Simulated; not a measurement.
# C2H4O3S: rotation by 180° about the C2–S4 bond, part 2 of 2

How high is the barrier for the rotation by 180° about the C2–S4 bond? Relax the two ends, then run a nudged elastic band between them. SMILES of the start: O=C(O)SCO.

RKS PBE-D4/def2-SVP. Earlier steps stand in the parts before.

**6. Frequencies at the highest image**

The geometry is the highest inner image of the first converged band.

input.yaml

```yaml
crystal:
  periodic: [false, false, false]
  atoms:
    - { symbol: O, position_ang: [0.783317, -1.737831, 1.199134] }
    - { symbol: C, position_ang: [0.212034, -0.673361, 1.20773] }
    - { symbol: O, position_ang: [0.714281, 0.451586, 1.778797] }
    - { symbol: S, position_ang: [-1.400813, -0.322205, 0.429968] }
    - { symbol: C, position_ang: [-0.673796, 0.054061, -1.253743] }
    - { symbol: O, position_ang: [-0.190097, 1.344329, -1.405965] }
    - { symbol: H, position_ang: [1.56889, 0.181773, 2.189927] }
    - { symbol: H, position_ang: [-1.525289, -0.080299, -1.949995] }
    - { symbol: H, position_ang: [0.075373, -0.748928, -1.444846] }
    - { symbol: H, position_ang: [0.519299, 1.479674, -0.747908] }
basis:
  gaussian: { orbitals: def2-SVP }
hamiltonian:
  xc: pbe
  dispersion: d4
phonons: {}
```

Command:

```
$ dft run input.yaml --threads 2 --pin off --max-ram 3072MiB --backend cpu --events-out ev --progress --plain --runs-dir out
```

What it wrote (excerpt; [...] marks lines left out):

```text
Warning: RAYON_NUM_THREADS=2 ignored (pool sized by the plan → 2); use --threads N
[...]
Functional definition: PBE
[...]
1182 factors; their error is unknown
[...]
mean field -19092.27139798 eV, -701.6280326693 hartree, gradient 5.8e-5 eV, S^2 0.000000; 0 other end points of the search recorded, 0 dependent functions left out
[...]
reference -19092.27142562 eV, -701.6280336852 hartree; 28, 28 occupied and 80, 80 virtual orbitals, 1182 factors
[...]
1182 factors; their error is unknown
mean field -19092.27136250 eV, -701.6280313656 hartree, gradient 1.3e-6 eV, S^2 0.000000; 0 other end points of the search recorded, 0 dependent functions left out
[...]
reference -19092.27139015 eV, -701.6280323816 hartree; 28, 28 occupied and 80, 80 virtual orbitals, 1182 factors
[...]
1182 factors; their error is unknown
[...]
mean field -19092.27129132 eV, -701.6280287498 hartree, gradient 1.4e-6 eV, S^2 0.000000; 0 other end points of the search recorded, 0 dependent functions left out
[...]
WARN: phonons: modes at or below zero, which the zero-point energy, F, S and C_V leave out: 1, the lowest at -105.65 cm⁻¹. A minimum has none, and a first-order saddle one
[...]
Atom 1 at     0.212034    -0.673361     1.207730 Å, force    -0.010830    -0.001534    -0.015020 eV/Å
Atom 2 at     0.714281     0.451586     1.778797 Å, force     0.005785     0.010824     0.005553 eV/Å
Atom 3 at    -1.400813    -0.322205     0.429968 Å, force    -0.004290    -0.002687     0.010092 eV/Å
Atom 4 at    -0.673796     0.054061    -1.253743 Å, force     0.012553     0.019283    -0.011311 eV/Å
Atom 5 at    -0.190097     1.344329    -1.405965 Å, force    -0.003349    -0.015430     0.005737 eV/Å
Atom 6 at     1.568890     0.181773     2.189927 Å, force    -0.003568    -0.001206    -0.000621 eV/Å
Atom 7 at    -1.525289    -0.080299    -1.949995 Å, force    -0.002627    -0.001959     0.002430 eV/Å
Atom 8 at     0.075373    -0.748928    -1.444846 Å, force    -0.001059    -0.002640     0.001216 eV/Å
Atom 9 at     0.519299     1.479674    -0.747908 Å, force     0.000851     0.002425    -0.001072 eV/Å
Dipole moment:     0.382347     0.156645     0.064125 e Å
Vibrations: -105.65 79.05 182.93 315.90 369.14 421.81 463.61 602.02 615.11 687.43 729.07 905.26 1078.50 1113.18 1159.46 1250.96 1277.64 1346.42 1419.47 1796.94 2944.65 3060.20 3565.60 3674.46 cm⁻¹, zero-point energy 1.801417 eV
```

Wall time 67 s (2 threads of Arm Neoverse V1, shared host); peak memory 0.14 GiB.

Of 24 modes, 1 is imaginary by more than 30 cm⁻¹ (106i cm⁻¹).

**7. Another band, settings changed**

crystal.atoms is end A as relaxed above, and neb.final_atoms is end B, turned to lie on A. With 7 inner images the band has 9 in all. The start path is listed, through a guess of the saddle.

input.yaml

```yaml
crystal:
  periodic: [false, false, false]
  atoms:
    - { symbol: O, position_ang: [0.082856, -1.164339, 2.468903] }
    - { symbol: C, position_ang: [0.06821, -0.673011, 1.363834] }
    - { symbol: O, position_ang: [1.10981, 0.072489, 0.858784] }
    - { symbol: S, position_ang: [-1.293643, -0.803869, 0.232131] }
    - { symbol: C, position_ang: [-0.605009, 0.086566, -1.276199] }
    - { symbol: O, position_ang: [-0.346396, 1.429974, -1.104647] }
    - { symbol: H, position_ang: [1.79216, 0.072451, 1.565919] }
    - { symbol: H, position_ang: [-1.417067, -0.035517, -2.021154] }
    - { symbol: H, position_ang: [0.276993, -0.512944, -1.594436] }
    - { symbol: H, position_ang: [0.415286, 1.477, -0.490036] }
basis:
  gaussian: { orbitals: def2-SVP }
hamiltonian:
  xc: pbe
  dispersion: d4
neb:
  order_check: false
  images: 7
  f_tol: 0.05
  max_iterations: 60
  max_displacement: 0.5
  optimiser: lbfgs
  final_atoms:
    - { symbol: O, position_ang: [1.25427923, 0.38713429, 0.63044847] }
    - { symbol: C, position_ang: [0.41491407, -0.38827042, 1.07474692] }
    - { symbol: O, position_ang: [0.51991343, -0.99020445, 2.27539194] }
    - { symbol: S, position_ang: [-1.0907845, -0.85458742, 0.26445536] }
    - { symbol: C, position_ang: [-0.71434023, 0.08112238, -1.33828583] }
    - { symbol: O, position_ang: [-0.51322033, 1.42931568, -1.17827486] }
    - { symbol: H, position_ang: [1.35166016, -0.64839549, 2.67219731] }
    - { symbol: H, position_ang: [-1.6173333, -0.09864269, -1.95524985] }
    - { symbol: H, position_ang: [0.15198608, -0.46430916, -1.7772223] }
    - { symbol: H, position_ang: [0.32612538, 1.49563728, -0.66510815] }
  initial_path:
    images:
      - { positions_ang: [[0.082856, -1.164339, 2.468903], [0.06821, -0.673011, 1.363834], [1.10981, 0.072489, 0.858784], [-1.293643, -0.803869, 0.232131], [-0.605009, 0.086566, -1.276199], [-0.346396, 1.429974, -1.104647], [1.79216, 0.072451, 1.565919], [-1.417067, -0.035517, -2.021154], [0.276993, -0.512944, -1.594436], [0.415286, 1.477, -0.490036]] }
      - { positions_ang: [[0.33915013, -1.21031141, 2.05544459], [0.11552803, -0.62438131, 1.31438909], [0.96599034, 0.13368968, 1.19482891], [-1.27365232, -0.64782918, 0.27911419], [-0.64853353, 0.06023805, -1.28077017], [-0.29335425, 1.38377273, -1.21111647], [1.70818877, 0.04614131, 1.80412292], [-1.46891034, -0.03930115, -1.9983782], [0.18400948, -0.58602811, -1.57899584], [0.45478371, 1.43280941, -0.57554004]] }
      - { positions_ang: [[0.59544425, -1.25628383, 1.64198618], [0.16284607, -0.57575163, 1.26494418], [0.82217067, 0.19489035, 1.53087383], [-1.25366164, -0.49178935, 0.32609738], [-0.69205806, 0.0339101, -1.28534134], [-0.2403125, 1.33757145, -1.31758593], [1.62421753, 0.01983161, 2.04232685], [-1.52075369, -0.04308531, -1.9756024], [0.09102595, -0.65911221, -1.56355568], [0.49428141, 1.38861881, -0.66104407]] }
      - { positions_ang: [[0.85173838, -1.30225624, 1.22852778], [0.2101641, -0.52712194, 1.21549928], [0.67835101, 0.25609103, 1.86691874], [-1.23367096, -0.33574953, 0.37308057], [-0.73558259, 0.00758215, -1.28991251], [-0.18727075, 1.29137018, -1.4240554], [1.5402463, -0.00647808, 2.28053077], [-1.57259703, -0.04686946, -1.9528266], [-0.00195757, -0.73219632, -1.54811552], [0.53377912, 1.34442822, -0.74654811]] }
      - { positions_ang: [[1.10803251, -1.34822866, 0.81506937], [0.25748213, -0.47849226, 1.16605437], [0.53453134, 0.3172917, 2.20296366], [-1.21368028, -0.1797097, 0.42006377], [-0.77910712, -0.0187458, -1.29448369], [-0.134229, 1.24516891, -1.53052487], [1.45627507, -0.03278778, 2.5187347], [-1.62444037, -0.05065362, -1.9300508], [-0.0949411, -0.80528043, -1.53267536], [0.57327682, 1.30023762, -0.83205215]] }
      - { positions_ang: [[1.14459419, -0.91438792, 0.76891415], [0.29684012, -0.4559368, 1.14322751], [0.53087687, -0.00958234, 2.22107073], [-1.18295633, -0.34842913, 0.38116166], [-0.7629154, 0.00622124, -1.30543422], [-0.22897683, 1.2912056, -1.44246237], [1.43012134, -0.18668971, 2.55710035], [-1.62266361, -0.06265088, -1.93635056], [-0.0332093, -0.72003761, -1.5938121], [0.51148896, 1.34908754, -0.79031615]] }
      - { positions_ang: [[1.18115587, -0.48054718, 0.72275892], [0.3361981, -0.43338134, 1.12040065], [0.52722239, -0.33645638, 2.2391778], [-1.15223239, -0.51714856, 0.34225956], [-0.74672367, 0.03118829, -1.31638476], [-0.32372467, 1.3372423, -1.35439987], [1.40396761, -0.34059163, 2.595466], [-1.62088684, -0.07464815, -1.94265032], [0.02852249, -0.6347948, -1.65494883], [0.4497011, 1.39793745, -0.74858015]] }
      - { positions_ang: [[1.21771755, -0.04670644, 0.6766037], [0.37555609, -0.41082588, 1.09757378], [0.52356791, -0.66333041, 2.25728487], [-1.12150845, -0.68586799, 0.30335746], [-0.73053195, 0.05615533, -1.3273353], [-0.4184725, 1.38327899, -1.26633737], [1.37781388, -0.49449356, 2.63383166], [-1.61911007, -0.08664542, -1.94895009], [0.09025429, -0.54955198, -1.71608557], [0.38791324, 1.44678737, -0.70684415]] }
      - { positions_ang: [[1.25427923, 0.38713429, 0.63044847], [0.41491407, -0.38827042, 1.07474692], [0.51991343, -0.99020445, 2.27539194], [-1.0907845, -0.85458742, 0.26445536], [-0.71434023, 0.08112238, -1.33828583], [-0.51322033, 1.42931568, -1.17827486], [1.35166016, -0.64839549, 2.67219731], [-1.6173333, -0.09864269, -1.95524985], [0.15198608, -0.46430916, -1.7772223], [0.32612538, 1.49563728, -0.66510815]] }
```

Command:

```
$ dft run input.yaml --threads 2 --pin off --max-ram 3072MiB --backend cpu --events-out ev --progress --plain --runs-dir out
```

What it wrote (excerpt; [...] marks lines left out):

```text
Warning: RAYON_NUM_THREADS=2 ignored (pool sized by the plan → 2); use --threads N
[...]
[... 1 set-up line as earlier in the session ...]
[...]
1182 factors; their error is unknown
[...]
mean field -19092.69934877 eV, -701.6437595708 hartree, gradient 2.1e-5 eV, S^2 0.000000; 0 other end points of the search recorded, 0 dependent functions left out
[...]
reference -19092.69937571 eV, -701.6437605607 hartree; 28, 28 occupied and 80, 80 virtual orbitals, 1182 factors
1182 factors; their error is unknown
[...]
mean field -19092.85605806 eV, -701.6495185312 hartree, gradient 3.5e-5 eV, S^2 0.000000; 0 other end points of the search recorded, 0 dependent functions left out
[...]
reference -19092.85608554 eV, -701.6495195408 hartree; 28, 28 occupied and 80, 80 virtual orbitals, 1182 factors
NEB end point (image 0): max|allowed force component| = 8.810e-3 eV/Å (the criterion of neb.relax_end_points is 1.000e-2)
[...]
1182 factors; their error is unknown
mean field -19081.21504462 eV, -701.2217191776 hartree, gradient 5.6e-5 eV, S^2 0.000000; 0 other end points of the search recorded, 0 dependent functions left out
[...]
reference -19081.21507124 eV, -701.2217201561 hartree; 28, 28 occupied and 80, 80 virtual orbitals, 1182 factors
1182 factors; their error is unknown
[...]
mean field -19087.84513162 eV, -701.4653703809 hartree, gradient 1.9e-5 eV, S^2 0.000000; 0 other end points of the search recorded, 0 dependent functions left out
[...]
reference -19087.84515845 eV, -701.4653713669 hartree; 28, 28 occupied and 80, 80 virtual orbitals, 1182 factors
NEB iter   1: max|band force component| = 9.273e1 eV/Å  barrier→ = 20.8349 eV  barrier← = 20.9923 eV  Δτ_max = 0.5000 Å  (263 SCF iters)
[...]
NEB iter   4: max|band force component| = 5.343e0 eV/Å  barrier→ = 1.6346 eV  barrier← = 1.7920 eV  Δτ_max = 0.1384 Å  (246 SCF iters)
NEB iter   5: max|band force component| = 3.046e0 eV/Å  barrier→ = 0.7375 eV  barrier← = 0.8950 eV  Δτ_max = 0.0336 Å  (220 SCF iters)
```

**8. The output, continued: band between the two ends**

Output, continued (excerpt; [...] marks lines left out):

```text
NEB iter   6: max|band force component| = 1.344e0 eV/Å  barrier→ = 0.6278 eV  barrier← = 0.7853 eV  Δτ_max = 0.0193 Å  (214 SCF iters)
[...]
NEB iter  16: max|band force component| = 5.187e-1 eV/Å  barrier→ = 0.4873 eV  barrier← = 0.6448 eV  Δτ_max = 0.1160 Å  (175 SCF iters)
[...]
NEB iter  26: max|band force component| = 2.041e-1 eV/Å  barrier→ = 0.4364 eV  barrier← = 0.5938 eV  CI = image 3  Δτ_max = 0.0017 Å  (170 SCF iters)
[...]
NEB iter  36: max|band force component| = 5.235e-2 eV/Å  barrier→ = 0.4331 eV  barrier← = 0.5906 eV  CI = image 3  Δτ_max = 0.0009 Å  (136 SCF iters)
[...]
NEB iter  46: max|band force component| = 3.804e-1 eV/Å  barrier→ = 0.4323 eV  barrier← = 0.5897 eV  CI = image 3  Δτ_max = 0.0032 Å  (171 SCF iters)
NEB iter  47: max|band force component| = 5.260e-2 eV/Å  barrier→ = 0.4318 eV  barrier← = 0.5893 eV  CI = image 3  Δτ_max = 0.0004 Å  (164 SCF iters)
[...]
Atom 1 at     0.218126    -0.672493     1.206678 Å, force    -0.000405    -0.004427    -0.005271 eV/Å
Atom 2 at     0.696011     0.459298     1.786892 Å, force    -0.005966    -0.002881    -0.009003 eV/Å
Atom 3 at    -1.397605    -0.349767     0.423116 Å, force    -0.000977     0.000017    -0.000860 eV/Å
Atom 4 at    -0.677547     0.053202    -1.258705 Å, force     0.001011     0.004362     0.000915 eV/Å
Atom 5 at    -0.185228     1.341935    -1.386280 Å, force     0.013333    -0.002216    -0.018902 eV/Å
Atom 6 at     1.550786     0.203125     2.206461 Å, force    -0.007883    -0.006198    -0.008422 eV/Å
Atom 7 at    -1.537513    -0.059462    -1.948592 Å, force    -0.005488     0.003468     0.008385 eV/Å
Atom 8 at     0.062218    -0.751459    -1.478236 Å, force     0.004068     0.001428     0.030269 eV/Å
Atom 9 at     0.545376     1.451007    -0.746941 Å, force    -0.007850     0.008600     0.003493 eV/Å
Dipole moment:     0.380666     0.157012     0.054443 e Å
this run last wrote the band of iteration 48 to <dir>
```

Run time: 10 min. Hardware: 2 threads of Arm Neoverse V1, shared host; peak memory 0.15 GiB.

**9. The band, image by image**

Images 0 and 8 are the ends. Energies count from image 0; the path length is the program's own measure over all atoms.

| image | path (Å) | energy (eV) | dihedral O1–C2–S4–C5 (°) | band force (eV/Å) |
| --- | --- | --- | --- | --- |
| 0 | 0.000 | 0.0000 | -177 | - |
| 1 | 0.775 | 0.0985 | -148 | 0.036 |
| 2 | 1.538 | 0.3128 | -117 | 0.035 |
| 3* | 2.289 | 0.4318 | -86 | 0.030 |
| 4 | 2.855 | 0.3646 | -65 | 0.031 |
| 5 | 3.430 | 0.2158 | -44 | 0.040 |
| 6 | 4.013 | 0.0670 | -27 | 0.046 |
| 7 | 4.601 | -0.0776 | -11 | 0.026 |
| 8 | 5.191 | -0.1575 | 5 | - |

The star marks the climbing image.

image, energy (eV) and a bar:
```
        0      0.000 ########
        1      0.099 #############
        2      0.313 ########################
        3      0.432 ##############################
        4      0.365 ###########################
        5      0.216 ###################
        6      0.067 ###########
        7     -0.078 ####
        8     -0.157
```

**10. Summary of results**

What follows sums up all 2 parts.

| quantity | value |
| --- | --- |
| end A | 8 moves, 0.781 eV lower |
| end B | 9 moves, 0.827 eV lower |
| first band: barrier forwards | 0.43 eV |
| first band: barrier backwards | 0.59 eV |
| first band: second end relative to first | -0.157 eV |
| first band: highest image | 3 of 0 to 8, climbing |
| first band: band iterations | 11 |
| imaginary modes at the top | 106i cm⁻¹ |
| second band | top 0.432 eV above image 0, 48 iterations, 7 inner images |
| time, first and second band | 2.7 min and 10 min |

In words: In the first band: along this path the system climbs 0.43 eV from the first end (17 kT at 300 K). The second end lies 0.16 eV below the first, so the way back costs 0.59 eV. The listed dihedral goes from -177° at end A through -86° at the highest image to 5° at end B. One imaginary mode, as a first-order saddle point has. The second band's top lies 1 meV above the first's, so the changed settings hardly move the height. These are electronic energies, with no zero-point or thermal terms.
